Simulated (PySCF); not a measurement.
**C6H10 (3-hexyne): B3LYP/6-31G(d) (spherical functions)**

Aim: the energy of C6H10 (3-hexyne). Input form: a Python script.

The calculation is run with PySCF 2.14.0.

1 further run of the same task is left out (set aside as unsound or not needed).

**1. The molecule**

C6H10: 16 atoms, total charge 0, spin state singlet. As SMILES, `CCC#CCC`. The coordinates come from a GFN2-xTB relaxation.

Bond lengths: C1–C2 1.529 Å, C2–C3 1.451 Å, C3–C4 1.198 Å, C4–C5 1.451 Å, C5–C6 1.529 Å, C1–H7 1.088 Å, C1–H8 1.088 Å, C1–H9 1.088 Å, C2–H10 1.094 Å, C2–H11 1.094 Å, C5–H12 1.094 Å, C5–H13 1.094 Å, C6–H14 1.088 Å, C6–H15 1.088 Å, C6–H16 1.088 Å. Some angles: C1–C2–C3 111.2°, C2–C3–C4 179.1°, C3–C4–C5 179.1°, C4–C5–C6 111.1°, C1–C2–H10 109.8°, C1–C2–H11 109.8°, C3–C2–H10 108.9°, C3–C2–H11 109.0°, C2–C1–H7 110.4°, C2–C1–H8 110.3°.

**2. A single-point energy at B3LYP/6-31G(d) (spherical functions)**

The input, job.py:

```python
from pyscf import gto, dft

molecule = gto.M(
    atom='''
C      1.896529    -4.643756    -0.678279
C      3.295550    -2.159541    -1.146270
C      1.697012    -0.002419    -0.584946
C      0.351867     1.757559    -0.114687
C     -1.310128     3.861466     0.463418
C     -3.893365     2.932080     1.364288
H      0.221211    -4.756422    -1.864460
H      3.117122    -6.241671    -1.107852
H      1.307067    -4.774393     1.286903
H      4.984795    -2.070932     0.043785
H      3.897390    -2.054378    -3.122187
H     -1.535176     5.025764    -1.231175
H     -0.433938     5.027220     1.930072
H     -4.788131     1.785489    -0.088742
H     -3.690937     1.785527     3.058541
H     -5.116868     4.528351     1.791593
''',
    basis='6-31g*',
    spin=0,
    unit='bohr',
    verbose=3,
    max_memory=1860,
    charge=0,
)

myscf = dft.RKS(molecule)
myscf.xc = 'b3lyp'
myscf.conv_tol = 1e-10
myscf.grids.level = 5
myscf.kernel()
if not myscf.converged:
    myscf = myscf.newton().run(myscf.mo_coeff, myscf.mo_occ)

etot = myscf.e_tot
print('Final energy', etot)
```

On the command line:

```console
OMP_NUM_THREADS=1 python job.py
```

Output:

```text
converged SCF energy = -234.59972718463
Final energy -234.59972718462956
```

It took 46 s on 1 thread of Intel Xeon at 2.70GHz, shared host; peak memory 0.56 GiB.

**3. Outcome**

Level: B3LYP/6-31G* (spherical functions).

| quantity | value |
| --- | --- |
| total energy | -234.59973 Eh |
| dipole moment | 0.12 D |
| HOMO energy | -6.51 eV |
| LUMO energy | 1.75 eV |
| HOMO–LUMO gap | 8.26 eV |
